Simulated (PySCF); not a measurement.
Molecule: SMILES C(=C=C)(C)C, C5H8.

Atoms are numbered as in `[CH2:1]=[C:2]=[C:3]([CH3:4])[CH3:5]`. Each H is labelled by its parent atom.

Geometry PBE0-D3(BJ)/def2-SVP throughout; GIAO in PySCF 2.14.0 with density-fitted response routines, gas phase, one conformer, non-relativistic; equivalent atoms averaged; functional PBE0.

Q: How do the absolute shieldings σ depend on the basis set? (ppm; last column core-seconds on shared hosts with different chips, so compare them loosely)

A: 
```tsv
basis set	functions	C2	C3	C1	C4/C5	H(C1)	H(C4)/H(C5)	core-s
STO-3G	33	58.1	148.2	159.0	212.1	28.17	31.28	2.6
6-31G	61	-5.4	108.0	127.9	178.0	27.85	30.85	4.7
pcSseg-0	61	-34.8	94.6	112.6	169.5	28.05	31.08	2.9
6-31G*	86	-7.1	103.6	123.7	173.6	27.51	30.38	6.3
def2-SVP	110	-15.5	100.4	121.8	173.4	26.79	29.81	7.8
cc-pVDZ	110	-11.5	100.1	124.4	175.0	26.67	29.71	6
pcSseg-1	125	-37.5	84.3	107.6	162.0	26.45	29.57	11
6-311+G(2d,p)	183	-31.9	86.5	112.4	165.2	26.82	29.83	18
aug-cc-pVDZ	187	-12.4	98.3	123.8	174.2	26.61	29.62	13
def2-TZVP	203	-33.3	85.6	112.2	164.9	26.78	29.78	22
IGLO-III	255	-41.1	80.3	107.4	161.6	26.63	29.66	19
cc-pVTZ	262	-31.6	87.3	113.4	165.6	26.60	29.60	20
pcSseg-2	292	-42.4	80.0	107.0	161.4	26.48	29.52	28
```

Q: Which nucleus moves most, in ppm?

A: C2 (central carbon of an allene): from -42.4 ppm with pcSseg-2 to 58.1 ppm with STO-3G. The smallest spread is 1.73 ppm, at H(C1). Proton shifts span only some 12 ppm, so a few tenths of a ppm matter as much there as several ppm in carbon.

Q: Taking the largest basis, pcSseg-2 (292 functions), as the yardstick, rank the others by their worst heavy-atom deviation.

A: IGLO-III 1.3 ppm (255 functions), pcSseg-1 4.9 ppm (125 functions), def2-TZVP 9.1 ppm (203 functions), 6-311+G(2d,p) 10.5 ppm (183 functions), cc-pVTZ 10.8 ppm (262 functions), pcSseg-0 14.6 ppm (61 functions), def2-SVP 26.9 ppm (110 functions), aug-cc-pVDZ 30.0 ppm (187 functions), cc-pVDZ 30.9 ppm (110 functions), 6-31G* 35.3 ppm (86 functions), 6-31G 37.0 ppm (61 functions), STO-3G 100.5 ppm (33 functions).

A small basis that lands close on one nucleus may do so by chance; judge by the trend and by all nuclei.

Hardware used for the timed runs behind this: one thread of Arm Neoverse V2 (where recorded). Some machines were shared with other jobs.
